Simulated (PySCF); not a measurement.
H2O, charge -1, doublet, at the geometry of the source list (a state made from the parent by changing its charge; the spin is typed, not shown lowest) (a gas-phase anion, which may not be bound at this level); CASCI(3,4)/def2-SVP (PySCF).

The PySCF input:
```python
from pyscf import gto, scf, mcscf
import numpy

mol = gto.M(
    atom='''
O     0.01480000    0.37950000    0.02020000
H    -0.77760000   -0.16020000    0.00090000
H     0.76280000   -0.21930000   -0.02110000
''',
    basis='def2-svp',
    charge=-1,
    spin=1,
    verbose=4,
)

mf = scf.ROHF(mol)
mf.kernel()
mc = mcscf.CASCI(mf, 4, 3)
mc.fix_spin_(ss=0.75)
mc.kernel()
occ = numpy.linalg.eigvalsh(mc.fcisolver.make_rdm1(mc.ci, mc.ncas, mc.nelecas))[::-1]
ss = mc.fcisolver.spin_square(mc.ci, mc.ncas, mc.nelecas)[0]
print('natural occupations', occ.round(4), ' <S^2>', round(ss, 4))
```

What the program printed (banner, timings and long lists left out):

```
PySCF version 2.14.0

[INPUT] verbose = 4
[INPUT] num. atoms = 3
[INPUT] num. electrons = 11
[INPUT] charge = -1
[INPUT] spin (= nelec alpha-beta = 2S) = 1
[INPUT] symmetry False subgroup None
[INPUT] Mole.unit = angstrom
[INPUT] Symbol           X                Y                Z      unit          X                Y                Z       unit  Magmom
[INPUT]  1 O      0.014800000000   0.379500000000   0.020200000000 AA    0.027967946644   0.717151064272   0.038172467716 Bohr   0.0
[INPUT]  2 H     -0.777600000000  -0.160200000000   0.000900000000 AA   -1.469451034462  -0.302734125155   0.001700753512 Bohr   0.0
[INPUT]  3 H      0.762800000000  -0.219300000000  -0.021100000000 AA    1.441483087818  -0.414416939117  -0.039873221228 Bohr   0.0

nuclear repulsion = 9.17216860987733
number of shells = 12
number of NR pGTOs = 38
number of NR cGTOs = 24
basis = def2-svp
ecp = {}

******** <class 'pyscf.scf.rohf.ROHF'> ********
method = ROHF
initial guess = minao
damping factor = 0
level_shift factor = 0
DIIS = <class 'pyscf.scf.diis.CDIIS'>
diis_start_cycle = 1
diis_space = 8
diis_damp = 0
SCF conv_tol = 1e-09
SCF conv_tol_grad = None
SCF max_cycles = 50
direct_scf = True
direct_scf_tol = 1e-13
num. doubly occ = 5  num. singly occ = 1
Set gradient conv threshold to 3.16228e-05
init E= -75.7750891783296
  HOMO = 0.0982674521640581  LUMO = 0.197621929029344  gap/eV = 2.70357
cycle= 1 E= -75.7318975788737  delta_E= 0.0432  |g|= 0.515  |ddm|= 2.53
  HOMO = 0.339962779523344  LUMO = 0.51255218117552  gap/eV = 4.69640
cycle= 2 E= -75.7684365368312  delta_E= -0.0365  |g|= 0.336  |ddm|= 0.847
  HOMO = 0.316340647256982  LUMO = 0.495444556619344  gap/eV = 4.87367
cycle= 3 E= -75.7894842704949  delta_E= -0.021  |g|= 0.0209  |ddm|= 0.225
  HOMO = 0.316034783873128  LUMO = 0.497145188902319  gap/eV = 4.92827
cycle= 4 E= -75.789748401736  delta_E= -0.000264  |g|= 0.00436  |ddm|= 0.0563
  HOMO = 0.315450321094871  LUMO = 0.496950941928545  gap/eV = 4.93888
cycle= 5 E= -75.7897608260447  delta_E= -1.24e-05  |g|= 0.00083  |ddm|= 0.00974
  HOMO = 0.315536039025059  LUMO = 0.497044243563735  gap/eV = 4.93909
cycle= 6 E= -75.789761220284  delta_E= -3.94e-07  |g|= 0.00014  |ddm|= 0.00128
  HOMO = 0.31552551549095  LUMO = 0.497067503754672  gap/eV = 4.94001
cycle= 7 E= -75.7897612346787  delta_E= -1.44e-08  |g|= 2.32e-05  |ddm|= 0.0003
  HOMO = 0.315525090231377  LUMO = 0.497067724791604  gap/eV = 4.94003
cycle= 8 E= -75.7897612350185  delta_E= -3.4e-10  |g|= 2.76e-06  |ddm|= 5.95e-05
  HOMO = 0.315524703623916  LUMO = 0.497067807592405  gap/eV = 4.94004
Extra cycle  E= -75.7897612350253  delta_E= -6.74e-12  |g|= 1.09e-06  |ddm|= 1.15e-05
converged SCF energy = -75.7897612350253

******** <class 'pyscf.mcscf.casci.CASCI'> ********
CAS (2e+1e, 4o), ncore = 4, nvir = 16
natorb = False
canonicalization = True
sorting_mo_energy = False
******** <class 'pyscf.fci.addons.SpinPenaltyFCISolver'> ********
max. cycles = 200
conv_tol = 1e-08
davidson only = True
linear dependence = 1e-12
level shift = 0.001
max iter space = 12
nroots = 1
pspace_size = 400
spin = None
Density matrix diagonal elements [1.99978011e+00 1.00000000e+00 1.22226603e-04 9.76682485e-05]
CASCI converged
CASCI E = -75.7899006045110  E(CI) = -1.63133349392724  S^2 = 0.7500000
natural occupations [1.9998e+00 1.0000e+00 2.0000e-04 0.0000e+00]  <S^2> 0.75
```
